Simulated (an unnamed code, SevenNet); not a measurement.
For InSe (R3m, No. 160), the machine-learned potential SevenNet-0 (trained on PBE and PBE+U data) gives:

| Property | Value |
|---|---|
| lattice parameter a | 4.084 Å |
| c axis length | 29.395 Å |

Task: What does r²SCAN+rVV10 (PAW; the unnamed code) give for the same quantities?

Result: 
- lattice constant a: 4.019 Å (decreases by 1.6 %)
- lattice parameter c: 25.265 Å (falls by 14 %)

Changes are worked out from the printed values.

Unless a cell is named, each level is at its own relaxed cell (SevenNet-0 35.38, r²SCAN+rVV10 29.46 Å³/atom).

Caveats: SevenNet-0 keeps the same layers and stacking but sets the layers too far apart, as expected from training data (PBE) that lack van der Waals attraction; rVV10 includes it. The unnamed code's density-functional and Hartree–Fock values are scalar-relativistic unless marked +SOC, with PAW data made under PBE.
